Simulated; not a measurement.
One start relaxed at several levels (unnamed code in def2-TZVPD; correlated levels with the program's default frozen cores; PBE unrestricted, r2SCAN unrestricted, B3LYP (VWN5) unrestricted, PBE0 unrestricted, CCSD(T) unrestricted): [HS]−, multiplicity 1.

```xyz
2

S      0.0465    -0.0398    -0.6342
H     -0.0465     0.0398     0.6342
```
Charge -1, spin multiplicity 1.

CCSD(T) started from a stationary point reached with PBE0/def2-TZVPD. Bonds are judged by distance (1.2 times the sum of covalent radii, 1.32 for bridging hydrogen, 1.5 where pieces are held stiffly; atoms across a flat four-ring of two O, N, S or halogen bridges, and doubly bridged s-block atoms, are not joined).

```json
[
 {"level": "PBE", "first stationary point": "minimum", "lowering from it (kcal/mol)": "0.0", "final structure": "same bonds", "point group": "C∞v", "S–H bonds (Å)": "1.357", "lowest mode (cm⁻¹)": "2581", "rough cost (core-s, shared machine)": "4"},
 {"level": "r2SCAN", "first stationary point": "minimum", "lowering from it (kcal/mol)": "0.0", "final structure": "same bonds", "point group": "C∞v", "S–H bonds (Å)": "1.346", "lowest mode (cm⁻¹)": "2660", "rough cost (core-s, shared machine)": "7"},
 {"level": "B3LYP (VWN5)", "first stationary point": "minimum", "lowering from it (kcal/mol)": "0.0", "final structure": "same bonds", "point group": "C∞v", "S–H bonds (Å)": "1.348", "lowest mode (cm⁻¹)": "2622", "rough cost (core-s, shared machine)": "5"},
 {"level": "PBE0", "first stationary point": "minimum", "lowering from it (kcal/mol)": "0.0", "final structure": "same bonds", "point group": "C∞v", "S–H bonds (Å)": "1.346", "lowest mode (cm⁻¹)": "2674", "rough cost (core-s, shared machine)": "4"},
 {"level": "CCSD(T)", "first stationary point": "minimum", "lowering from it (kcal/mol)": "0.0", "final structure": "same bonds", "point group": "C∞v", "S–H bonds (Å)": "1.350", "lowest mode (cm⁻¹)": "2631", "rough cost (core-s, shared machine)": "30 (from a pre-relaxed start)"}
]
```

No other multiplicity that converged ends lower.
PBE, r2SCAN, B3LYP (VWN5), PBE0: At the end point <S²> = 0.00.
CCSD(T): At the end point <S²> of the reference = 0.00.
